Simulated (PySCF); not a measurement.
Gas-phase reaction: C4H8 (1-butene) + 4 C3H4 (allene) = 4 C4H6 (cyclic)

Method: PySCF energies plus ideal-gas RRHO corrections (1 bar). Table values come from the NASA 1993 polynomials. † marks an energy on the PBE0/def2-TZVP geometry and frequencies; other levels use their own. CCSD(T) freezes the core. 6-31G* has spherical d functions here. All species are closed-shell singlets. B3LYP is the form with VWN-RPA correlation. CCSD(T) isn't extrapolated to the basis-set limit. The table's entry may be an old estimate for C4H6 (cyclic) (not checked at source).

```
level              ΔH°(298 K), kJ
-----------------  --------------
table                      -136.3
B3LYP/6-31G*           (withheld)
CCSD(T)/def2-SVP†          -138.1
HF/6-31G*              (withheld)
M06-2X/def2-TZVP†      (withheld)
PBE/def2-TZVP†              -93.3
PBE0/def2-QZVP†        (withheld)
PBE0/def2-TZVP             -147.2
LDA/def2-TZVP†             -201.1
```

### Question
What belongs in the gaps?

### Answer

- B3LYP/6-31G*, ΔH°(298 K), kJ: -87.3
- HF/6-31G*, ΔH°(298 K), kJ: -95.3
- M06-2X/def2-TZVP†, ΔH°(298 K), kJ: -92.9
- PBE0/def2-QZVP†, ΔH°(298 K), kJ: -146.3
